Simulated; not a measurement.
Reaction (substitution at a C–O bond): `O=COCF` + `C=C(O)O` → `C=C(O)OCF` + `O=CO`

Computed with an electronic-structure code on PBE0-D4/def2-TZVP structures; ΔE is electronic, products minus reactants. CCSD(T)/CBS is the MP2 limit (def2-TZVPP, def2-QZVPP) plus CCSD(T) − MP2 in def2-TZVPP, frozen cores. This one scheme is used for every species. DFT in def2-TZVPP. B3LYP here is the variant with VWN-RPA as its local correlation; programs differ in this. One conformer a species, not always the lowest.

```csv
level,ΔE (kJ/mol)
PBE-D4,0.1
PBE0-D4,-0.2
B3LYP-D4,0.6
ωB97X-V,1.1
ωB97M-V,0.5
MP2/def2-TZVPP,0.1
CCSD(T)/def2-TZVPP,0.9
HF/CBS(def2),2.4
```

Problem. What does CCSD(T)/CBS give? (Best estimate.)

Solution. Computed: +1.0 kJ/mol. The listed levels differ from it by -0.9, -1.2, -0.4, 0.1, -0.5, -0.9, -0.1, 1.4 kJ/mol.

Largest T1 diagnostic among the species: 0.016.

CCSD(T)/CBS has its own doubt, a few kJ/mol and more with outer-core shells, so smaller differences from it don't rank the levels.

Wall-clock times of runs on species here: CCSD(T)/def2-QZVPP single point (2 runs), 16 s to 8 min each. They ran on 2 threads of AMD EPYC or AMD EPYC 7R13, plus one NVIDIA H100 GPU for one of the runs. Shared hosts and GPUs; development build.
